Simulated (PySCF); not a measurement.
Geometries of 3 isomers of C5H10O, from PySCF, PBE0-D3(BJ)/def2-SVP geometry optimisation, gas phase. One conformer each, no zero-point energy, no frequencies.

Question: Which isomer lies lowest at this level?
A.
```xyz
16
angstrom
C     -1.752   -1.114   -1.113
C     -0.840   -0.142   -1.152
C     -0.244    0.530    0.050
O     -0.436    1.927   -0.023
C      1.258    0.301    0.158
C      1.643   -1.142    0.426
H     -2.129   -1.501   -0.160
H     -2.152   -1.566   -2.024
H     -0.476    0.237   -2.116
H     -0.725    0.112    0.960
H     -1.378    2.086   -0.144
H      1.726    0.666   -0.772
H      1.623    0.960    0.963
H      2.735   -1.254    0.497
H      1.288   -1.810   -0.374
H      1.211   -1.504    1.373
```
B.
```xyz
16
angstrom
C      0.674   -1.007    0.293
C      1.332    0.317   -0.086
C      0.374    1.471    0.167
O     -0.844    1.296   -0.508
C     -1.517    0.129   -0.112
C     -0.692   -1.122   -0.377
H      0.544   -1.047    1.391
H      1.318   -1.859    0.024
H      2.266    0.474    0.477
H      1.596    0.307   -1.157
H      0.192    1.571    1.259
H      0.795    2.425   -0.185
H     -1.769    0.185    0.970
H     -2.466    0.107   -0.669
H     -1.237   -2.011   -0.021
H     -0.564   -1.235   -1.467
```
C.
```xyz
16
angstrom
C      2.534   -0.334    0.226
C      1.201   -0.158   -0.472
C      0.034   -0.007    0.483
O      0.188   -0.028    1.681
C     -1.335    0.171   -0.141
C     -2.447    0.328    0.877
H      3.354   -0.422   -0.501
H      2.745    0.518    0.888
H      2.531   -1.235    0.857
H      0.978   -1.009   -1.141
H      1.205    0.725   -1.136
H     -1.283    1.039   -0.822
H     -1.515   -0.694   -0.805
H     -3.419    0.469    0.383
H     -2.260    1.192    1.531
H     -2.512   -0.556    1.527
```

Answer: C. That is `CCC(=O)CC` (diethyl ketone), 4.6 kcal/mol below the next.

```tsv
SMILES	atoms numbered as above	E (Eh)	relative (kcal/mol)	relative (kJ/mol)	dipole (D)
CCC(=O)CC	[CH3:1][CH2:2][C:3](=[O:4])[CH2:5][CH3:6]	-271.27418	0.0	0.0	2.59
C1CCOCC1	[CH2:1]1[CH2:2][CH2:3][O:4][CH2:5][CH2:6]1	-271.26682	4.6	19.3	1.38
C=C[C@H](O)CC	[CH2:1]=[CH:2][C@H:3]([OH:4])[CH2:5][CH3:6]	-271.23774	22.9	95.7	1.32
```

As drawn, the lowest has a C=O bond, which the highest lacks; the highest has an O–H bond and a C=C bond outside aromatic rings, which the lowest lacks.

Timing: 3 timed runs behind this (PBE0-D3(BJ)/def2-SVP geometry optimisation; inputs of 16 atoms) took 40 to 80 s of wall time each, on one thread of Intel Xeon Platinum 8488C (where recorded). Some hosts were shared with other jobs.
